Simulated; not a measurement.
Start from `N=C(O)F` and change one element to get `N=C(O)Cl`.

PBE0-D4/def2-TZVP geometries, multiplicity 1. Each molecule was computed in one conformer, which needn't be the lowest.

| property | `N=C(O)F` |
| --- | --- |
| HOMO–LUMO gap (ωB97M-V/def2-TZVPP) / eV | 13.21 |
| HOMO–LUMO gap (B3LYP/def2-TZVPP) / eV | 8.74 |
| HOMO energy (PBE0/def2-TZVPP) / eV | -8.56 |
| HOMO–LUMO gap (PBE0/def2-TZVPP) / eV | 9.40 |
| HOMO–LUMO gap (PBE/def2-TZVPP) / eV | 6.83 |
| vertical ionisation energy (CCSD(T)/CBS(def2)) / eV | 11.52 |

Question: Give the same properties after the change, and the shifts. (Estimate.)

Answer: The calculation gave: 
| property | `N=C(O)Cl` | shift |
| --- | --- | --- |
| HOMO–LUMO gap (ωB97M-V/def2-TZVPP) / eV | 13.05 | -0.16 |
| HOMO–LUMO gap (B3LYP/def2-TZVPP) / eV | 8.10 | -0.64 |
| HOMO energy (PBE0/def2-TZVPP) / eV | -8.48 | 0.08 |
| HOMO–LUMO gap (PBE0/def2-TZVPP) / eV | 8.62 | -0.78 |
| HOMO–LUMO gap (PBE/def2-TZVPP) / eV | 6.08 | -0.75 |
| vertical ionisation energy (CCSD(T)/CBS(def2)) / eV | 11.19 | -0.33 |

With PBE0 the HOMO rises by 0.08 eV and the LUMO falls by 0.70 eV, so the gap narrows by about 0.78 eV. PBE moves the HOMO by 0.07 eV and ωB97M-V by 0.14 eV.

B3LYP here is the variant with VWN-RPA as its local correlation; programs differ in this.

Positive LUMOs are unbound, so they and the gaps depend on the basis.

Wall-clock times of runs on species here (6 atoms): PBE0-D4/def2-TZVPP single point (2 runs), 1.2 to 2 s each; wB97M-V/def2-TZVPP single point (2 runs), 4.7 to 7.5 s each; PBE0-D4/def2-TZVP relaxation (2 runs), 15 to 20 s each; PBE0-D4/def2-TZVP vibrational analysis (2 runs), 36 to 58 s each. They ran on 2 threads of Arm Neoverse V1 or Arm Neoverse V2. The hosts were shared, so the times are rough. The program was a development build.
